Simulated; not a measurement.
PBE against PBE0 for SiF4. Each level is taken at its own relaxed geometries (where no basis is named, def2-TZVP; DFT functionals carry a dispersion term only where D3 is named).

The structure compared is the lowest at PBE0 among those that both levels reach and that pass the checks made (modes over 15 cm⁻¹, clear bonding, no singlet with degenerate open orbitals and, where defined, T1 under 0.022 for singlets or 0.03 for open shells and <S²> within 0.1 of the pure value). Its geometry at PBE:

```xyz
5

F      1.5478    -0.1639     0.2753
Si     0.0000     0.0000     0.0000
F     -0.3135     1.5053    -0.3660
F     -0.8114    -0.4076     1.2937
F     -0.4228    -0.9338    -1.2031
```
Charge 0, spin multiplicity 1.

```csv
quantity,PBE,r2SCAN,B3LYP (VWN5),PBE0
mean F–Si bond of the singlet (Å),1.581,1.564,1.568,?
highest mode of the singlet (cm⁻¹),985,1029,1017,?
harmonic zero-point energy of the singlet (kcal/mol),7.58,7.91,7.84,?
```

### Question
Estimate the withheld PBE0 values from the levels shown.

### Answer

- mean F–Si bond of the singlet (Å), PBE0: 1.562
- highest mode of the singlet (cm⁻¹), PBE0: 1033
- harmonic zero-point energy of the singlet (kcal/mol), PBE0: 7.94

PBE − PBE0: mean F–Si bond of the singlet (Å) +0.019; highest mode of the singlet (cm⁻¹) -48; harmonic zero-point energy of the singlet (kcal/mol) -0.36.

Singlets are unrestricted at PBE, r2SCAN, B3LYP (VWN5), PBE0. Only some starts were tried; other isomers or loose complexes may lie lower. Multiplicity 3 is left out (unconverged or unlike at the two levels, or too high above the lowest end found). Multiplicity 5 is left out (unconverged or unlike at the two levels, or too high above the lowest end found). Modes are matched by rank, not by symmetry. 

PBE0 is itself an approximate functional, so these are differences between two approximations. Differences are taken before rounding.
Bonds are judged by distance (1.2 times the sum of covalent radii, 1.32 for bridging hydrogen, 1.5 where pieces are held stiffly; atoms across a flat four-ring of two O, N, S or halogen bridges, and doubly bridged s-block atoms, are not joined).
